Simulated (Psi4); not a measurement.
# C2H5O (ethoxy radical) at CIS/3-21G (density fitting, tdscf states 10, tdscf tda yes)

We compute the vertical excitations of C2H5O (ethoxy radical). The job is set up through a Python script.

The calculation is run with Psi4 1.11.

### 1 The structure to begin with

The species is C2H5O (8 atoms), meant as a doublet with charge 0. As SMILES, `CC[O]`. One bond was lengthened or shortened from a relaxed shape.

Bond lengths: C1–C2 1.515 Å, C2–O3 1.356 Å, C1–H4 1.202 Å, C1–H5 1.092 Å, C1–H6 1.092 Å, C2–H7 1.108 Å, C2–H8 1.108 Å. Some angles: C1–C2–O3 115.9°, C1–C2–H7 111.7°, C1–C2–H8 111.7°, O3–C2–H7 107.2°, O3–C2–H8 107.0°, C2–C1–H4 110.8°, C2–C1–H5 110.5°, C2–C1–H6 110.5°, H7–C2–H8 102.4°, H4–C1–H5 108.4°.

### 2 The vertical excitations at CIS/3-21G (density fitting, tdscf states 10, tdscf tda yes)

run.py

```python
import psi4

psi4.set_memory('1600 MB')
psi4.set_num_threads(1)
psi4.core.set_output_file('run.log', False)

m = psi4.geometry("""
0 2
C     -0.65618094     1.18518331    -0.45624792
C      0.93421257    -0.99688344     0.49674097
O      3.36005399    -0.43525684     1.10183127
H     -2.76788185     0.49756489    -0.93579238
H      0.17133013     1.98718308    -2.16739492
H     -0.76389533     2.67447647     0.96709380
H      0.98977051    -2.57310400    -0.88049143
H      0.07608793    -1.90149534     2.17916414
units au
symmetry c1
no_reorient
no_com
""")

psi4.set_options({
    'basis': '3-21G',
    'reference': 'uhf',
    'scf_type': 'df',
    'tdscf_states': 10,
    'tdscf_tda': True,
})

e, wfn = psi4.energy("td-hf", molecule=m, return_wfn=True)
print('E =', round(e, 9))
```

Started as:

```sh
$ python run.py
```

run.log:

```text
[...]
  Running in c1 symmetry.
[...]
  Nuclear repulsion =   74.119683924118448
[...]
  Multiplicity = 2
[...]
  Nalpha       = 13
  Nbeta        = 12
[...]
    Number of basis functions: 37
[...]
   @DF-UHF iter   1:  -152.44146364830701   -8.16262e-01   1.06708e-02 DIIS/ADIIS
[...]
   @DF-UHF iter  12:  -152.60273914669335   -5.53416e-09   6.19924e-07 DIIS
[...]
   @S^2 Observed:                7.565663751E-01
[...]
    Orbital Energies [Eh]
    ---------------------
    Alpha Occupied:
       1A    -20.497707     2A    -11.228600     3A    -11.177040
       4A     -1.402846     5A     -1.010685     6A     -0.839496
       7A     -0.702811     8A     -0.639507     9A     -0.601689
      10A     -0.570197    11A     -0.517345    12A     -0.473791
      13A     -0.454183
    Alpha Virtual:
      14A      0.259894    15A      0.310286    16A      0.313776
      17A      0.317771    18A      0.363681    19A      0.433750
      20A      0.439931    21A      0.899599    22A      0.962639
      23A      1.000421    24A      1.060885    25A      1.076092
[...]
  @DF-UHF Final Energy:  -152.60273914669335
   => Energetics <=
    Nuclear Repulsion Energy =             74.1196839241184477
    One-Electron Energy =                -354.0991939098310581
    Two-Electron Energy =                 127.3767708390192865
    Total Energy =                       -152.6027391466933523
  UHF NO Occupations:
  HONO-2 :   11  A 1.9987445
  HONO-1 :   12  A 1.9984848
[...]
 Multipole Moments:
 ------------------------------------------------------------------------------------
     Multipole            Electronic (a.u.)      Nuclear  (a.u.)        Total (a.u.)
 ------------------------------------------------------------------------------------
 L = 1.  Multiply by 2.5417464519 to convert [e a0] to [Debye]
 Dipole X            :        -26.9892964           26.2540331           -0.7352633
 Dipole Y            :          1.4808799           -1.6676304           -0.1867505
 Dipole Z            :         -8.3995209            8.2201877           -0.1793333
 Magnitude           :                                                    0.7795180
[...]
**********                               WARNING                                **********
**********       The names of excited state variables changed between 1.5       **********
[...]
**********                               WARNING                                **********
**********  Length-gauge rotatory strengths are **NOT** gauge-origin invariant  **********
[...]
                                    Excitation Energy         Total Energy        Oscillator Strength             Rotatory Strength
[...]
Excited State    1 (1 A):   0.00835 au   5458.35 nm f = 0.0000
[...]
Excited State    7 (1 A):   0.43169 au   105.55 nm f = 0.0044
[...]
Excited State    8 (1 A):   0.43402 au   104.98 nm f = 0.0036
[...]
Excited State    9 (1 A):   0.43771 au   104.10 nm f = 0.0104
[...]
Excited State   10 (1 A):   0.43852 au   103.90 nm f = 0.0446
[...]
**********                               WARNING                                **********
**********       The names of excited state variables changed between 1.5       **********
[...]
```

The script printed:

```text
E = -152.602739147
```

It took 1.8 s on 1 thread of INTEL XEON PLATINUM 8581C at 2.30GHz (Emerald Rapids), shared host; peak memory 0.2 GiB.

The roots found:

| excited state | energy (eV) | strength | label |
| --- | --- | --- | --- |
| 1 | 0.227 | 0.0000 | A 1 |
| 2 | 4.652 | 0.0024 | A 1 |
| 3 | 10.016 | 0.0013 | A 1 |
| 4 | 10.134 | 0.0116 | A 1 |
| 5 | 10.847 | 0.0005 | A 1 |
| 6 | 11.094 | 0.0010 | A 1 |
| 7 | 11.747 | 0.0044 | A 1 |
| 8 | 11.810 | 0.0036 | A 1 |
| 9 | 11.911 | 0.0104 | A 1 |
| 10 | 11.933 | 0.0446 | A 1 |

### 3 Results

At CIS/3-21G (density fitting, tdscf states 10, tdscf tda yes):

| quantity | value |
| --- | --- |
| ground-state or mean-field energy | -152.60274 Eh |
| dipole moment (Hartree–Fock density) | 1.98 D |
| HOMO energy (Hartree–Fock orbitals) (highest over α and β) | -11.43 eV |
| LUMO energy (Hartree–Fock orbitals) (lowest over α and β) | 4.04 eV |
| ⟨S²⟩ of the reference determinant | 0.757 |
| lowest excitation energy | 0.23 eV |

**Reading.** The brightest of the 10 transitions from the ground state lies at 11.93 eV (104 nm, f = 0.045); the lowest, at 0.23 eV, has f = 0.000.
